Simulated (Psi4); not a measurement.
# wB97M-V/cc-pVTZ run of BOF (SMILES O=BF)

Aim: the vertical singlet–triplet gap of BOF at wB97M-V/cc-pVTZ, from 2 runs. 

Program for the calculation: Psi4 1.11.

## Step 1: The system as given

BOF has 3 atoms, charge 0, and is taken as a singlet. As SMILES, `O=BF`. Geometry: relaxed at PBE0-D4/def2-TZVP.

Bond lengths: O1–B2 1.206 Å, B2–F3 1.282 Å. Angles: O1–B2–F3 180.0°.

## Step 2: The energy at wB97M-V/cc-pVTZ

The input, input.dat:

```
memory 1600 mb

molecule {
  0 1
  O      0.983100    -0.565100     0.479900
  B      0.020300    -0.011600     0.009900
  F     -1.003400     0.576800    -0.489800
  units angstrom
  symmetry c1
}

set reference rks
set puream true
set e_convergence 1e-09
set d_convergence 1e-08
set scf_type pk
set dft_radial_points 99
set dft_spherical_points 590

energy('wb97m-v/cc-pVTZ')
print_variables()
```

On the command line:

```console
$ psi4 -n 1 input.dat output.dat
```

output.dat:

```text
[...]
  Running in c1 symmetry.
[...]
  Nuclear repulsion =   51.438950129702292
[...]
  Multiplicity = 1
[...]
  Nalpha       = 11
  Nbeta        = 11
[...]
    Number of basis functions: 90
[...]
   @RKS iter   1:  -199.84516819078939   -6.98228e-01   8.14360e-03 ADIIS/DIIS
[...]
   @RKS iter  11:  -200.03221453269535   -2.55795e-12   2.60152e-09 DIIS
[...]
    Orbital Energies [Eh]
    ---------------------
    Doubly Occupied:
       1A    -24.990202     2A    -19.338833     3A     -6.998773
       4A     -1.429250     5A     -1.124987     6A     -0.728128
       7A     -0.645144     8A     -0.645144     9A     -0.539275
      10A     -0.464746    11A     -0.464746
[...]
  @RKS Final Energy:  -200.03221453269535
   => Energetics <=
    Nuclear Repulsion Energy =             51.4389501297022917
    One-Electron Energy =                -377.6279366895419116
    Two-Electron Energy =                 142.9388669072470179
    DFT Exchange-Correlation Energy =     -16.8749208091394785
    Empirical Dispersion Energy =           0.0000000000000000
    VV10 Nonlocal Energy =                  0.0928259290367298
    Total Energy =                       -200.0322145326953489
[...]
 Multipole Moments:
 ------------------------------------------------------------------------------------
     Multipole            Electronic (a.u.)      Nuclear  (a.u.)        Total (a.u.)
 ------------------------------------------------------------------------------------
 L = 1.  Multiply by 2.5417464519 to convert [e a0] to [Debye]
 Dipole X            :          0.0000182            0.0000155            0.0000337
 Dipole Y            :         -0.0000010           -0.0000008           -0.0000018
 Dipole Z            :         -1.8480295            1.0067641           -0.8412654
 Magnitude           :                                                    0.8412654
[...]
```

Run time: 43 s. Hardware: 1 thread of AMD EPYC 7R43 (Zen 3), shared host; peak memory 0.9 GiB.

## Step 3: The triplet, same level

The input, bfo.dat:

```
memory 1600 MB

molecule geom {
  0 3
  O      0.983100    -0.565100     0.479900
  B      0.020300    -0.011600     0.009900
  F     -1.003400     0.576800    -0.489800
  symmetry c1
}

set {
  reference            uks
  puream               true
  e_convergence        1e-09
  d_convergence        1e-08
  scf_type             pk
  dft_radial_points    99
  dft_spherical_points 590
  maxiter              100
}

result, w = energy('wb97m-v/cc-pVTZ', return_wfn=True)
```

On the command line:

```console
$ psi4 -n 1 bfo.dat bfo.out
```

bfo.out:

```text
[...]
  Running in c1 symmetry.
[...]
  Nuclear repulsion =   51.438950129702292
[...]
  Multiplicity = 3
[...]
  Nalpha       = 12
  Nbeta        = 10
[...]
    Number of basis functions: 90
[...]
   @UKS iter   1:  -199.67963569413129   -5.32695e-01   4.32687e-03 DIIS/ADIIS
[...]
   @UKS iter  15:  -199.74348336129793   -9.52980e-11   9.33251e-09 DIIS
[...]
   @S^2 Observed:                2.001840970E+00
[...]
    Orbital Energies [Eh]
    ---------------------
    Alpha Occupied:
       1A    -24.983300     2A    -19.502592     3A     -7.066468
       4A     -1.424335     5A     -1.294279     6A     -0.731323
       7A     -0.687768     8A     -0.680064     9A     -0.652767
      10A     -0.612925    11A     -0.583217    12A     -0.189237
    Alpha Virtual:
      13A      0.057713    14A      0.073092    15A      0.186669
      16A      0.221026    17A      0.229459    18A      0.312429
      19A      0.420332    20A      0.420454    21A      0.618857
      22A      0.653089    23A      0.673986    24A      0.674960
      25A      0.723033    26A      0.734537    27A      0.899141
[...]
  @UKS Final Energy:  -199.74348336129793
   => Energetics <=
    Nuclear Repulsion Energy =             51.4389501297022917
    One-Electron Energy =                -376.0949479446442751
    Two-Electron Energy =                 141.6312778069504930
    DFT Exchange-Correlation Energy =     -16.8109618872597188
    Empirical Dispersion Energy =           0.0000000000000000
    VV10 Nonlocal Energy =                  0.0921985339532684
    Total Energy =                       -199.7434833612979332
[...]
 Multipole Moments:
 ------------------------------------------------------------------------------------
     Multipole            Electronic (a.u.)      Nuclear  (a.u.)        Total (a.u.)
 ------------------------------------------------------------------------------------
 L = 1.  Multiply by 2.5417464519 to convert [e a0] to [Debye]
 Dipole X            :         -0.0005814            0.0000155           -0.0005659
 Dipole Y            :          0.0000136           -0.0000008            0.0000128
 Dipole Z            :         -0.7800767            1.0067641            0.2266874
 Magnitude           :                                                    0.2266881
[...]
```

It took 70 s on 1 thread of AMD EPYC 7R43 (Zen 3), shared host; peak memory 0.9 GiB.

## Step 4: Summary of results

At wB97M-V/cc-pVTZ:

```
                                        quantity          value
                           singlet: total energy  -200.03221 Eh
                          singlet: dipole moment         2.14 D
                            singlet: HOMO energy      -12.65 eV
                            singlet: LUMO energy        1.66 eV
                          singlet: HOMO–LUMO gap       14.31 eV
                           triplet: total energy  -199.74348 Eh
                          triplet: dipole moment         0.58 D
     triplet: HOMO energy (highest over α and β)       -5.15 eV
                                   triplet: ⟨S²⟩          2.002
vertical energy of the triplet above the singlet       7.857 eV
```

**Reading.** At this shape the triplet lies 7.86 eV (181 kcal/mol) above the singlet.
